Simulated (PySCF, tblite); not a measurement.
# SiPH5: changes of charge, part 4 of 4

tblite 0.8.0 and PySCF 2.14.0. Atoms count from 0. Earlier steps stand in the parts before.

### Step 37. Changes of charge: MP2/ma-def2-TZVP

This step combines the energies above: geometries from PBE0-D3(BJ)/ma-def2-SVP, zero-point and thermal terms from PBE0-D3(BJ)/ma-def2-SVP.

Job settings and geometry (Å):

```
{"job": {"kind": "rx", "dirs": [1, -1], "geom": {"xc": "PBE0", "basis": "ma-def2-SVP", "d3": "d3bj", "grid": 1}, "hess": 1, "level": {"xc": "MP2", "basis": "ma-def2-TZVP"}}, "charge": 0, "multiplicity": 1}
Si    -0.818740     0.108483    -0.063243
P      1.376204    -0.018778    -0.615746
H     -1.563666    -0.865908    -0.914846
H     -1.289396     1.490317    -0.377208
H     -1.095678    -0.187861     1.374975
H      1.584426    -1.270416     0.041024
H      1.817419     0.753376     0.502446
```

Output (the driver's rows laid out field by field):

```text
ionisation and electron attachment, MP2/ma-def2-TZVP // PBE0-D3(BJ)/ma-def2-SVP

row 1
  change                  oxidation
  charge                  1
  multiplicity            2
  vertical_ev             9.7838
  vertical_s2             0.764
  formula                 H5PSi
  smiles                  [SiH3][PH2+]
  kept                    yes
  pieces                  1
  point_group             Cs
  adiabatic_electronic_ev 8.8651
  adiabatic_ev            8.8356
  free_energy_ev          8.8035
  s2                      0.765
  bonds_moved             0 1 2.267 2.317; 1 5 1.429 1.414; 1 6 1.429 1.415; 0 3 1.493 1.481
  spin_on                 1 P 1.076
  charge_moved            1 P 0.486; 0 Si 0.105; 6 H 0.102; 5 H 0.101
  vertical_back_ev        7.8896
  relaxation_parent_ev    0.9756
  relaxation_ion_ev       0.9187
  reorganisation_ev       1.8943

row 2
  change                  reduction
  charge                  -1
  multiplicity            2
  vertical_ev             -0.8881
  vertical_s2             0.751
  formula                 H5PSi
  smiles                  [PH2-].[SiH3]
  kept                    no
  pieces                  2
  point_group             Cs
  adiabatic_electronic_ev -0.9685
  adiabatic_ev            -0.8527
  free_energy_ev          -0.8076
  s2                      0.784
  bonds_moved             0 1 2.267 2.612; 0 2 1.493 1.574; 0 3 1.493 1.522; 0 4 1.494 1.522
  spin_on                 0 Si 0.58; 1 P 0.374; 2 H 0.125
  charge_moved            0 Si -0.481; 1 P -0.241; 2 H -0.099
  vertical_back_ev        0.5892
  relaxation_parent_ev    1.5577
  relaxation_ion_ev       -0.0804
  reorganisation_ev       1.4773
  faults                  relaxed_structure_higher_than_vertical
```

Run time: 15 s. Hardware: 1 thread of Intel Xeon 6975P-C, shared host; peak memory 0.51 GiB.

Energy taken up on oxidation, or given off on reduction (eV; adiabatic with zero-point energy):

```tsv
change	product	vertical	adiabatic	free energy	reorganisation	⟨S²⟩
oxidation (multiplicity 2)	[SiH3][PH2+]	9.78	8.84	8.80	1.89	0.77
reduction (multiplicity 2)	H5PSi (held by a long bond, 2.61 Å)	-0.89	-0.85	-0.81	1.48	0.78
```

A SMILES label fixes atoms and charge, not where charge and spin end up.

On oxidation to multiplicity 2 charge changes most on P1 (+0.49 e), Si0 (+0.10 e), H6 (+0.10 e); the spin sits on P1 (1.08); the bond Si0–P1 goes from 2.267 to 2.317 Å.

On reduction to multiplicity 2 charge changes most on Si0 (-0.48 e), P1 (-0.24 e), H2 (-0.10 e); the spin sits on Si0 (0.58), P1 (0.37), H2 (0.12); the bond Si0–P1 goes from 2.267 to 2.612 Å.

The driver flags rows whose values are rough: a relaxed structure above the vertical one (reduction).

### Step 38. Single point (SiPH5): HF/ma-def2-TZVP

Geometry: PBE0-D3(BJ)/ma-def2-SVP.

Job settings and geometry (Å):

```
{"job": {"kind": "sp", "xc": "HF", "basis": "ma-def2-TZVP", "grid": 2}, "charge": 0, "multiplicity": 1}
Si    -0.818740     0.108483    -0.063243
P      1.376204    -0.018778    -0.615746
H     -1.563666    -0.865908    -0.914846
H     -1.289396     1.490317    -0.377208
H     -1.095678    -0.187861     1.374975
H      1.584426    -1.270416     0.041024
H      1.817419     0.753376     0.502446
```

Standard output:

```text
final grid: 50712 points
cycle   1  E = -632.5650786595  dE = -3.343e-01  |g| = 2.396e-01  |ddm| = 1.694e+00
cycle   2  E = -632.5935416698  dE = -2.846e-02  |g| = 7.734e-02  |ddm| = 2.408e-01
cycle   3  E = -632.5966813002  dE = -3.140e-03  |g| = 2.748e-02  |ddm| = 1.016e-01
cycle   4  E = -632.5971822393  dE = -5.009e-04  |g| = 5.437e-03  |ddm| = 3.971e-02
cycle   5  E = -632.5972079790  dE = -2.574e-05  |g| = 1.605e-03  |ddm| = 1.084e-02
cycle   6  E = -632.5972104963  dE = -2.517e-06  |g| = 3.978e-04  |ddm| = 4.159e-03
cycle   7  E = -632.5972106419  dE = -1.457e-07  |g| = 8.187e-05  |ddm| = 1.053e-03
cycle   8  E = -632.5972106492  dE = -7.285e-09  |g| = 2.256e-05  |ddm| = 2.057e-04
converged SCF energy = -632.5972106492
```

It took 0.33 s on 1 thread of Intel Xeon 6975P-C, shared host.

### Step 39. Single point (SiPH5+ (doublet)): HF/ma-def2-TZVP

Geometry: PBE0-D3(BJ)/ma-def2-SVP, that of another charge or spin state.

The job, as its differences from that of step 38:

```diff
@@ -1,2 +1,2 @@
-{"job": {"kind": "sp", "xc": "HF", "basis": "ma-def2-TZVP", "grid": 2}, "charge": 0, "multiplicity": 1}
+{"job": {"kind": "sp", "xc": "HF", "basis": "ma-def2-TZVP", "grid": 2}, "charge": 1, "multiplicity": 2}
 Si    -0.818740     0.108483    -0.063243
```

Standard output:

```text
final grid: 50712 points
cycle   1  E = -632.2690680678  dE = -4.288e-02  |g| = 7.414e-02  |ddm| = 3.500e-01
cycle   2  E = -632.2729262154  dE = -3.858e-03  |g| = 2.688e-02  |ddm| = 1.084e-01
cycle   3  E = -632.2735701120  dE = -6.439e-04  |g| = 1.153e-02  |ddm| = 2.631e-02
cycle   4  E = -632.2738613593  dE = -2.912e-04  |g| = 3.152e-03  |ddm| = 2.656e-02
cycle   5  E = -632.2738886864  dE = -2.733e-05  |g| = 1.664e-03  |ddm| = 6.714e-03
cycle   6  E = -632.2738996777  dE = -1.099e-05  |g| = 9.891e-04  |ddm| = 4.419e-03
cycle   7  E = -632.2739059057  dE = -6.228e-06  |g| = 5.511e-04  |ddm| = 4.069e-03
cycle   8  E = -632.2739082616  dE = -2.356e-06  |g| = 2.568e-04  |ddm| = 3.078e-03
cycle   9  E = -632.2739087219  dE = -4.603e-07  |g| = 1.196e-04  |ddm| = 1.457e-03
cycle  10  E = -632.2739087915  dE = -6.960e-08  |g| = 7.630e-05  |ddm| = 3.986e-04
cycle  11  E = -632.2739088283  dE = -3.675e-08  |g| = 2.600e-05  |ddm| = 4.083e-04
cycle  12  E = -632.2739088313  dE = -3.053e-09  |g| = 7.248e-06  |ddm| = 1.313e-04
converged SCF energy = -632.2739088313
```

It took 0.59 s on 1 thread of Intel Xeon 6975P-C, shared host.

### Step 40. Single point (SiPH5): HF/ma-def2-TZVP

Geometry: PBE0-D3(BJ)/ma-def2-SVP, that of another charge or spin state.

Job settings and geometry (Å):

```
{"job": {"kind": "sp", "xc": "HF", "basis": "ma-def2-TZVP", "grid": 2}, "charge": 0, "multiplicity": 1}
Si    -1.065743     0.154032    -0.025516
P      1.223532    -0.110981    -0.268539
H     -1.584216    -0.865628    -0.966524
H     -1.242326     1.572248    -0.414564
H     -1.242958    -0.147108     1.419528
H      1.811163    -1.393681    -0.168360
H      2.122325     0.811633     0.316106
```

Standard output:

```text
final grid: 50712 points
cycle   1  E = -632.5247883651  dE = -3.210e-01  |g| = 2.586e-01  |ddm| = 1.733e+00
cycle   2  E = -632.5575436723  dE = -3.276e-02  |g| = 7.755e-02  |ddm| = 2.853e-01
cycle   3  E = -632.5606598321  dE = -3.116e-03  |g| = 2.739e-02  |ddm| = 1.006e-01
cycle   4  E = -632.5610861497  dE = -4.263e-04  |g| = 5.393e-03  |ddm| = 3.661e-02
cycle   5  E = -632.5611080836  dE = -2.193e-05  |g| = 1.394e-03  |ddm| = 1.174e-02
cycle   6  E = -632.5611101896  dE = -2.106e-06  |g| = 4.055e-04  |ddm| = 5.645e-03
cycle   7  E = -632.5611103955  dE = -2.059e-07  |g| = 1.147e-04  |ddm| = 2.086e-03
cycle   8  E = -632.5611104161  dE = -2.057e-08  |g| = 3.764e-05  |ddm| = 6.696e-04
cycle   9  E = -632.5611104181  dE = -2.056e-09  |g| = 7.465e-06  |ddm| = 2.121e-04
converged SCF energy = -632.5611104181
```

Wall time 0.36 s (1 thread of Intel Xeon 6975P-C, shared host).

### Step 41. Single point (SiPH5+ (doublet), [SiH3][PH2+]): HF/ma-def2-TZVP

Geometry: PBE0-D3(BJ)/ma-def2-SVP.

The job, as its differences from that of step 40:

```diff
@@ -1,2 +1,2 @@
-{"job": {"kind": "sp", "xc": "HF", "basis": "ma-def2-TZVP", "grid": 2}, "charge": 0, "multiplicity": 1}
+{"job": {"kind": "sp", "xc": "HF", "basis": "ma-def2-TZVP", "grid": 2}, "charge": 1, "multiplicity": 2}
 Si    -1.065743     0.154032    -0.025516
```

Standard output:

```text
final grid: 50712 points
cycle   1  E = -632.3070253041  dE = -4.284e-02  |g| = 7.416e-02  |ddm| = 3.439e-01
cycle   2  E = -632.3104288538  dE = -3.404e-03  |g| = 2.551e-02  |ddm| = 1.015e-01
cycle   3  E = -632.3109259636  dE = -4.971e-04  |g| = 1.039e-02  |ddm| = 2.371e-02
cycle   4  E = -632.3111386503  dE = -2.127e-04  |g| = 3.143e-03  |ddm| = 2.304e-02
cycle   5  E = -632.3111615991  dE = -2.295e-05  |g| = 1.440e-03  |ddm| = 7.233e-03
cycle   6  E = -632.3111675878  dE = -5.989e-06  |g| = 4.643e-04  |ddm| = 4.363e-03
cycle   7  E = -632.3111683030  dE = -7.152e-07  |g| = 1.537e-04  |ddm| = 1.496e-03
cycle   8  E = -632.3111683818  dE = -7.882e-08  |g| = 6.246e-05  |ddm| = 4.217e-04
cycle   9  E = -632.3111683957  dE = -1.396e-08  |g| = 2.135e-05  |ddm| = 1.830e-04
cycle  10  E = -632.3111683972  dE = -1.425e-09  |g| = 9.469e-06  |ddm| = 5.066e-05
converged SCF energy = -632.3111683972
```

It took 0.52 s on 1 thread of Intel Xeon 6975P-C, shared host.

### Step 42. Single point (SiPH5− (doublet)): HF/ma-def2-TZVP

Geometry: PBE0-D3(BJ)/ma-def2-SVP, that of another charge or spin state.

Job settings and geometry (Å):

```
{"job": {"kind": "sp", "xc": "HF", "basis": "ma-def2-TZVP", "grid": 2}, "charge": -1, "multiplicity": 2}
Si    -0.818740     0.108483    -0.063243
P      1.376204    -0.018778    -0.615746
H     -1.563666    -0.865908    -0.914846
H     -1.289396     1.490317    -0.377208
H     -1.095678    -0.187861     1.374975
H      1.584426    -1.270416     0.041024
H      1.817419     0.753376     0.502446
```

Standard output:

```text
final grid: 50712 points
cycle   1  E = -632.5542448591  dE = -6.278e-04  |g| = 7.144e-03  |ddm| = 6.013e-02
cycle   2  E = -632.5543385167  dE = -9.366e-05  |g| = 3.282e-03  |ddm| = 4.212e-01
cycle   3  E = -632.5543736710  dE = -3.515e-05  |g| = 1.977e-03  |ddm| = 2.309e-01
cycle   4  E = -632.5544096496  dE = -3.598e-05  |g| = 1.060e-03  |ddm| = 3.334e-01
cycle   5  E = -632.5544282098  dE = -1.856e-05  |g| = 7.354e-04  |ddm| = 1.996e-01
cycle   6  E = -632.5544418523  dE = -1.364e-05  |g| = 5.073e-04  |ddm| = 2.329e-01
cycle   7  E = -632.5544515462  dE = -9.694e-06  |g| = 2.869e-04  |ddm| = 3.357e-01
cycle   8  E = -632.5544546359  dE = -3.090e-06  |g| = 1.768e-04  |ddm| = 2.004e-01
cycle   9  E = -632.5544559399  dE = -1.304e-06  |g| = 8.818e-05  |ddm| = 1.419e-01
cycle  10  E = -632.5544561527  dE = -2.128e-07  |g| = 4.416e-05  |ddm| = 4.348e-02
cycle  11  E = -632.5544562052  dE = -5.257e-08  |g| = 1.892e-05  |ddm| = 3.097e-02
cycle  12  E = -632.5544562083  dE = -3.072e-09  |g| = 8.678e-06  |ddm| = 4.484e-03
converged SCF energy = -632.5544562083
```

Run time: 0.61 s. Hardware: 1 thread of Intel Xeon 6975P-C, shared host.

### Step 43. Single point (SiPH5): HF/ma-def2-TZVP

Geometry: PBE0-D3(BJ)/ma-def2-SVP, that of another charge or spin state.

Job settings and geometry (Å):

```
{"job": {"kind": "sp", "xc": "HF", "basis": "ma-def2-TZVP", "grid": 2}, "charge": 0, "multiplicity": 1}
Si    -0.919279    -0.093825    -0.000406
P      1.643833     0.409618    -0.043058
H     -2.287496    -0.872060    -0.008518
H     -1.215838     0.874226    -1.137165
H     -1.157377     0.755456     1.240005
H      1.929815    -0.469206    -1.137655
H      1.990506    -0.581763     0.931744
```

Standard output:

```text
final grid: 50712 points
cycle   1  E = -632.5001353663  dE = -5.361e-01  |g| = 2.488e-01  |ddm| = 1.677e+00
cycle   2  E = -632.5293249996  dE = -2.919e-02  |g| = 7.995e-02  |ddm| = 2.751e-01
cycle   3  E = -632.5324791326  dE = -3.154e-03  |g| = 2.902e-02  |ddm| = 1.076e-01
cycle   4  E = -632.5330620837  dE = -5.830e-04  |g| = 7.098e-03  |ddm| = 4.484e-02
cycle   5  E = -632.5330981082  dE = -3.602e-05  |g| = 2.320e-03  |ddm| = 1.225e-02
cycle   6  E = -632.5331041153  dE = -6.007e-06  |g| = 7.303e-04  |ddm| = 5.627e-03
cycle   7  E = -632.5331047717  dE = -6.563e-07  |g| = 1.932e-04  |ddm| = 2.041e-03
cycle   8  E = -632.5331048271  dE = -5.541e-08  |g| = 6.193e-05  |ddm| = 5.735e-04
cycle   9  E = -632.5331048322  dE = -5.162e-09  |g| = 1.340e-05  |ddm| = 1.875e-04
converged SCF energy = -632.5331048322
```

Wall time 0.35 s (1 thread of Intel Xeon 6975P-C, shared host).

### Step 44. Single point (SiPH5− (doublet), [PH2-].[SiH3]): HF/ma-def2-TZVP

Geometry: PBE0-D3(BJ)/ma-def2-SVP.

The job, as its differences from that of step 43:

```diff
@@ -1,2 +1,2 @@
-{"job": {"kind": "sp", "xc": "HF", "basis": "ma-def2-TZVP", "grid": 2}, "charge": 0, "multiplicity": 1}
+{"job": {"kind": "sp", "xc": "HF", "basis": "ma-def2-TZVP", "grid": 2}, "charge": -1, "multiplicity": 2}
 Si    -0.919279    -0.093825    -0.000406
```

Standard output:

```text
final grid: 50712 points
cycle   1  E = -632.5348036861  dE = -1.386e-02  |g| = 4.572e-02  |ddm| = 2.206e-01
cycle   2  E = -632.5391698057  dE = -4.366e-03  |g| = 3.109e-02  |ddm| = 1.276e+00
cycle   3  E = -632.5408535900  dE = -1.684e-03  |g| = 1.969e-02  |ddm| = 4.278e-01
cycle   4  E = -632.5437391314  dE = -2.886e-03  |g| = 6.332e-03  |ddm| = 1.281e+00
cycle   5  E = -632.5439469030  dE = -2.078e-04  |g| = 3.992e-03  |ddm| = 1.448e-01
cycle   6  E = -632.5440545490  dE = -1.076e-04  |g| = 1.528e-03  |ddm| = 1.201e-01
cycle   7  E = -632.5440654633  dE = -1.091e-05  |g| = 8.697e-04  |ddm| = 4.908e-02
cycle   8  E = -632.5440670094  dE = -1.546e-06  |g| = 2.373e-04  |ddm| = 1.670e-02
cycle   9  E = -632.5440671859  dE = -1.765e-07  |g| = 1.391e-04  |ddm| = 2.908e-03
cycle  10  E = -632.5440672446  dE = -5.871e-08  |g| = 4.412e-05  |ddm| = 4.296e-03
cycle  11  E = -632.5440672503  dE = -5.680e-09  |g| = 1.885e-05  |ddm| = 8.586e-04
converged SCF energy = -632.5440672503
```

Run time: 0.57 s. Hardware: 1 thread of Intel Xeon 6975P-C, shared host.

### Step 45. Changes of charge: HF/ma-def2-TZVP

This step combines the energies above: geometries from PBE0-D3(BJ)/ma-def2-SVP, zero-point and thermal terms from PBE0-D3(BJ)/ma-def2-SVP.

Job settings and geometry (Å):

```
{"job": {"kind": "rx", "dirs": [1, -1], "geom": {"xc": "PBE0", "basis": "ma-def2-SVP", "d3": "d3bj", "grid": 1}, "hess": 1, "level": {"xc": "HF", "basis": "ma-def2-TZVP"}}, "charge": 0, "multiplicity": 1}
Si    -0.818740     0.108483    -0.063243
P      1.376204    -0.018778    -0.615746
H     -1.563666    -0.865908    -0.914846
H     -1.289396     1.490317    -0.377208
H     -1.095678    -0.187861     1.374975
H      1.584426    -1.270416     0.041024
H      1.817419     0.753376     0.502446
```

Output (the driver's rows laid out field by field):

```text
ionisation and electron attachment, HF/ma-def2-TZVP // PBE0-D3(BJ)/ma-def2-SVP

row 1
  change                  oxidation
  charge                  1
  multiplicity            2
  vertical_ev             8.7975
  vertical_s2             0.764
  formula                 H5PSi
  smiles                  [SiH3][PH2+]
  kept                    yes
  pieces                  1
  point_group             Cs
  adiabatic_electronic_ev 7.7836
  adiabatic_ev            7.7541
  free_energy_ev          7.722
  s2                      0.765
  bonds_moved             0 1 2.267 2.317; 1 5 1.429 1.414; 1 6 1.429 1.415; 0 3 1.493 1.481
  spin_on                 1 P 1.076
  charge_moved            1 P 0.486; 0 Si 0.105; 6 H 0.102; 5 H 0.101
  vertical_back_ev        6.8013
  relaxation_parent_ev    0.9823
  relaxation_ion_ev       1.0139
  reorganisation_ev       1.9962

row 2
  change                  reduction
  charge                  -1
  multiplicity            2
  vertical_ev             -1.1634
  vertical_s2             0.751
  formula                 H5PSi
  smiles                  [PH2-].[SiH3]
  kept                    no
  pieces                  2
  point_group             Cs
  adiabatic_electronic_ev -1.4461
  adiabatic_ev            -1.3303
  free_energy_ev          -1.2853
  s2                      0.784
  bonds_moved             0 1 2.267 2.612; 0 2 1.493 1.574; 0 3 1.493 1.522; 0 4 1.494 1.522
  spin_on                 0 Si 0.58; 1 P 0.374; 2 H 0.125
  charge_moved            0 Si -0.481; 1 P -0.241; 2 H -0.099
  vertical_back_ev        0.2983
  relaxation_parent_ev    1.7444
  relaxation_ion_ev       -0.2827
  reorganisation_ev       1.4617
  faults                  relaxed_structure_higher_than_vertical
```

Run time: 3.6 s. Hardware: 1 thread of Intel Xeon 6975P-C, shared host.

Energy taken up on oxidation, or given off on reduction (eV; adiabatic with zero-point energy):

```tsv
change	product	vertical	adiabatic	free energy	reorganisation	⟨S²⟩
oxidation (multiplicity 2)	[SiH3][PH2+]	8.80	7.75	7.72	2.00	0.77
reduction (multiplicity 2)	H5PSi (held by a long bond, 2.61 Å)	-1.16	-1.33	-1.29	1.46	0.78
```

A SMILES label fixes atoms and charge, not where charge and spin end up.

On oxidation to multiplicity 2 charge changes most on P1 (+0.49 e), Si0 (+0.10 e), H6 (+0.10 e); the spin sits on P1 (1.08); the bond Si0–P1 goes from 2.267 to 2.317 Å.

On reduction to multiplicity 2 charge changes most on Si0 (-0.48 e), P1 (-0.24 e), H2 (-0.10 e); the spin sits on Si0 (0.58), P1 (0.37), H2 (0.12); the bond Si0–P1 goes from 2.267 to 2.612 Å.

The driver flags rows whose values are rough: a relaxed structure above the vertical one (reduction).

### Step 46. Results

The summary covers parts 1 to 4.

| quantity | value |
| --- | --- |
| strongest single infrared mode (GFN2-xTB) | 755 cm⁻¹, 488 km/mol |
| zero-point energy (GFN2-xTB) | 25.6 kcal/mol |
| point group | Cs |
| rotational constants (main isotopes) | 50.92, 5.50, 5.48 GHz |
| ionisation energy (PBE0-D3(BJ)/ma-def2-TZVP) | vertical 9.76 eV, adiabatic 8.89 eV |
| electron affinity (PBE0-D3(BJ)/ma-def2-TZVP) | vertical -0.59 eV, adiabatic -0.50 eV (unbound: the value hangs on the basis) |
| ionisation energy (CCSD(T)/ma-def2-TZVP) | vertical 9.80 eV, adiabatic 8.88 eV |
| electron affinity (CCSD(T)/ma-def2-TZVP) | vertical -0.83 eV, adiabatic -0.73 eV (unbound: the value hangs on the basis) |
| ionisation energy (MP2/ma-def2-TZVP) | vertical 9.78 eV, adiabatic 8.84 eV |
| electron affinity (MP2/ma-def2-TZVP) | vertical -0.89 eV, adiabatic -0.85 eV (unbound: the value hangs on the basis) |
| ionisation energy (HF/ma-def2-TZVP) | vertical 8.80 eV, adiabatic 7.75 eV |
| electron affinity (HF/ma-def2-TZVP) | vertical -1.16 eV, adiabatic -1.33 eV (unbound: the value hangs on the basis) |

**Reading.** All 15 modes are real, so the xTB geometry is a minimum. The strongest single mode, at 755 cm⁻¹, moves mainly H2 and H3. Unscaled tight-binding wavenumbers are off by several per cent, some by more. Its intensities can rank the bands wrongly. The optimisation took 3 steps and gained 0.086 eV; among the close pairs (by a distance rule), P1–H5 changed most, from 1.383 to 1.429 Å (PBE0/ma-def2-SVP). At PBE0-D3(BJ)/ma-def2-TZVP, relaxation with the zero-point term after oxidation moves the energy taken up from 9.76 eV (vertical) to 8.89 eV (adiabatic, with zero-point energy). At PBE0-D3(BJ)/ma-def2-TZVP, relaxation with the zero-point term after reduction moves the energy given off from -0.59 eV (vertical) to -0.50 eV (adiabatic, with zero-point energy). The driver flags rows whose values are rough: a relaxed structure above the vertical one (reduction).
